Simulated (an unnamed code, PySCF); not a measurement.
System: P₂H₃, net charge 0, doublet state. It need not be the lowest isomer of its formula. 
Coordinates optimised at B3LYP-D3(BJ)/def2-TZVP (unnamed code):
```xyz
5

P      0.9614    -0.4387     0.4296
P     -0.8856     0.3194    -0.4691
H      1.6950     0.7069     0.0100
H     -1.0442     1.5226     0.2657
H     -1.7869    -0.4398     0.3160
```
Charge 0, spin multiplicity 2.


Property: enthalpy of formation at 298 K (from the atomisation energy, B3LYP-D3(BJ)/def2-TZVP harmonic zero-point and thermal terms from PySCF, and the atoms' enthalpies of formation in the G2/97 table; no spin-orbit terms, and no core term in the frozen-core levels), in kcal/mol. Cores are frozen in the correlated levels unless marked. UHF or UKS for open shells. Spin-orbit coupling is left out. No relativistic terms. The coupled-cluster limit lacks core correlation, which all-electron functionals hold. Basis-set limits of correlation are two-point, X^-3; Hartree-Fock from the larger set.

```tsv
level	program	enthalpy of formation at 298 K (kcal/mol)
BP86-D4/def2-TZVPD	PySCF + dftd4	14.8
BP86/def2-TZVPD	PySCF	17.6
r2SCAN/def2-TZVPD	unnamed code	29.7
RI-MP2/def2-TZVPP	unnamed code	54.0
SCS-MP2/cc-pV(T+d)Z	unnamed code	45.9
CCSD/def2-SVPD	unnamed code	66.2
CCSD/def2-TZVPP	unnamed code	49.3
CCSD/cc-pV(Q+d)Z	unnamed code	42.3
CCSD(T)/6-31G*	unnamed code	87.9
CCSD(T)/CBS(cc-pV(T+d)Z,cc-pV(Q+d)Z)	unnamed code	32.2
```
